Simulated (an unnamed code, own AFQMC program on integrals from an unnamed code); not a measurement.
Two steps: the unnamed code writes the Fock matrix and Cholesky factors of the valence space, and afqmc projects on them the lowest state that overlaps trial and start.

```yaml
crystal:
  periodic: [false, false, false]
  atoms:
    - {symbol: C, position_ang: [-0.010245, -0.000001, 1.941408]}
    - {symbol: S, position_ang: [0.001162, 0.000001, -0.945569]}
    - {symbol: H, position_ang: [1.040545, 0.000004, 2.254379]}
    - {symbol: H, position_ang: [-0.477715, 0.898302, 2.346229]}
    - {symbol: H, position_ang: [-0.477706, -0.898309, 2.346228]}
basis:
  gaussian: {orbitals: cc-pVDZ}
magnetization: {spin_polarized: false, initial_magnetization: 1}
correlation: {method: ccsd_t, electrons: outside_noble_gas, hamiltonian_folder: ham}
```

```sh
$ dft run in.yaml --threads 1 --pin off --events-out ev --progress --plain --max-ram 1382MiB
```

Options of the walk:

```
--method phaseless --trial cisd --walkers 60 --populations 1 --least-time 40 --time-step 0.005 --steps-per-block 50 --equilibration-blocks 40 --max-blocks 300 --target-error 0.00086 --factor-cut 1e-05 --start spin_pure --seed 5464 --release-times 0.24,0.51,0.99,1.62,2.4 --release-step 0.03 --release-every 4 --taylor-order 6
```

Times are imaginary, in 1/Eh. The walk had a cap of 1976 s.

afqmc prints:

```
orbitals 41  electrons 7 6  factors 306 of 454
reference energy -436.98949354 Eh
CCSD correlation -0.32029927 Eh in 17 cycles, weight of the determinant in the CISD state 0.7363
energy of the start -437.309793 Eh
 block  time / (1/Eh)  mean weight  energy / Eh
     1     0.250  1.0001  -437.303278
     2     0.500  0.9993  -437.306261
     3     0.750  0.9964  -437.308573
     4     1.000  0.9996  -437.314844
     5     1.250  0.9977  -437.317205
     8     2.000  0.9999  -437.313272
    11     2.750  1.0022  -437.315107
    26     6.500  0.9999  -437.324405
    41    10.250  0.9981  -437.321871
    51    12.750  1.0014  -437.340168
    56    14.000  0.9988  -437.334970
    71    17.750  0.9987  -437.322834
    86    21.500  0.9982  -437.323110
   101    25.250  0.9997  -437.324213
   116    29.000  0.9997  -437.320697
   131    32.750  0.9973  -437.319980
   146    36.500  1.0012  -437.338250
   161    40.250  1.0007  -437.320369
   171    42.750  1.0029  -437.310350
   176    44.000  0.9990  -437.322530
   191    47.750  0.9995  -437.321467
   196    49.000  0.9999  -437.318225
blocks merged  error / Eh  count
     1  0.000567  160
     2  0.000666  80
     4  0.000786  40
     8  0.000758  20
    16  0.000852  10
released: time / (1/Eh)  energy / Eh  error  mean overlap
  0.24  -437.326039  0.001162  1.0023
  0.51  -437.326177  0.000791  1.0030
  0.99  -437.325734  0.001042  1.0299
  1.62  -437.324904  0.001662  1.0288
  2.40  -437.325817  0.002153  1.0462
energy -437.324335 +/- 0.000786 Eh
(rows thinned)
```

The run passed its tests (sampling time, drift between the halves within three errors, error under three times the target), which doesn't prove that it has relaxed.

Against this walk (error 21.4 meV) on the same determinant: CCSD(T) 46.3 meV lower, CCSDT(Q) 129.6 meV lower. The error is statistical and leaves out the bias of the constraint. None of these is a sure reference here. Released to 0.99 1/Eh the energy moves by -38 ± 36 meV (both errors), within twice the noise.

Cautions: constraint bias not in the error; higher spins were not checked; a spin-contaminated unrestricted determinant lies lower (UHF 1.77 eV lower, ⟨S²⟩ 1.63); strong correlation (T1 0.064, weight of the determinant 0.74, largest double 0.30); the CCSD(T) amplitudes may be one of several solutions (largest double 0.30); the CCSDT(Q) amplitudes may be one of several solutions (largest double 0.40); released walk and highest rung disagree (by 92 meV at 0.99 1/Eh, later times being noisier); the bias of populations of 60 walkers isn't removed.

The walk took 13 min on 1 thread of Arm Neoverse N1, on a shared host. The log's last line is the phaseless energy.

CCSDT and higher add their correlation energy to the determinant of the CCSD(T) run, since their own runs factorise the integrals more tightly (a shift of under 2 meV). A walk keeps the symmetry of its determinant, which the program's search chose and which needn't be the lowest solution, so a lower state of the same spin and another symmetry isn't excluded.
